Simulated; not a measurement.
Input (CCSD(T)/def2-TZVPPD):
A basis named .json is the Basis Set Exchange file of that set.

Input:
```yaml
crystal:
  periodic: [false, false, false]
  atoms:
    - {symbol: C, position_ang: [-0.00000000, -0.00000000, -0.62581252]}
    - {symbol: N, position_ang: [0.00000000, 0.00000000, 0.53641073]}
basis:
  gaussian:
    orbitals: def2-TZVPPD.json
magnetization: {spin_polarized: true, initial_magnetization: 1}
correlation: {method: ccsd_t, electrons: outside_noble_gas}
```

End of the output:

```
integrals: 0.07 GiB planned
468 factors; integrals over basis functions are off by at most 1.1e-3 eV
mean field: 0.11 GiB planned
mean field evaluation 1: about -2507.8470 eV, gradient 1.7e1 eV
mean field evaluation 2: about -2507.8497 eV, gradient 1.7e1 eV
mean field evaluation 4: about -2509.2499 eV, gradient 2.7e0 eV
mean field evaluation 8: about -2509.6483 eV, gradient 1.3e0 eV
mean field evaluation 16: about -2509.9485 eV, gradient 4.6e-1 eV
mean field evaluation 32: about -2509.5883 eV, gradient 2.4e0 eV
mean field evaluation 64: about -2509.5417 eV, gradient 1.4e-1 eV
mean field evaluation 96: about -2509.4343 eV, gradient 4.0e-2 eV
mean field evaluation 128: about -2509.4344 eV, gradient 1.1e-3 eV
mean field evaluation 160: about -2509.4281 eV, gradient 2.9e-1 eV
mean field evaluation 192: about -2509.4344 eV, gradient 2.0e-6 eV
mean field -2509.95463175 eV, -92.2391314083 hartree, gradient 1.6e-6 eV, S^2 1.122533; 7 other end points of the search recorded, 0 dependent functions left out
determinant -2509.95463175 eV, -92.2391314083 hartree, with singles and doubles -2518.40333713 eV, -92.5496156045 hartree
determinant -2509.54394171 eV, -92.2240388280 hartree, with singles and doubles -2517.87915158 eV, -92.5303521408 hartree
determinant -2509.49942519 eV, -92.2224028758 hartree, with singles and doubles -2518.34841429 eV, -92.5475972272 hartree
determinant -2509.43439547 eV, -92.2200130779 hartree, with singles and doubles -2517.35096162 eV, -92.5109415178 hartree
determinant -2509.95463175 eV, -92.2391314083 hartree, with singles and doubles -2518.44120283 eV, -92.5510071431 hartree
determinant -2509.54394171 eV, -92.2240388280 hartree, with singles and doubles -2518.38362345 eV, -92.5488911399 hartree
determinant -2509.49942519 eV, -92.2224028758 hartree, with singles and doubles -2518.42950659 eV, -92.5505773145 hartree
2 core orbitals not correlated
reference -2509.95463175 eV, -92.2391314083 hartree; 5, 4 occupied and 67, 68 virtual orbitals, 468 factors
second order -7.51192805 eV of doubles, -0.00000000 eV of singles
coupled cluster: 0.23 GiB planned
cycle   1  -8.48657149 eV  change   -4.1e-7 eV  update   2.7e-6
coupled cluster: 0.23 GiB planned
perturbative correction -0.49619882 eV, -0.0182349705 hartree
Total energy: -2518.93740206 eV, -92.5692421286 hartree
```

The determinant is spin-contaminated: <S^2> is 1.12 against 0.75 for a pure state.
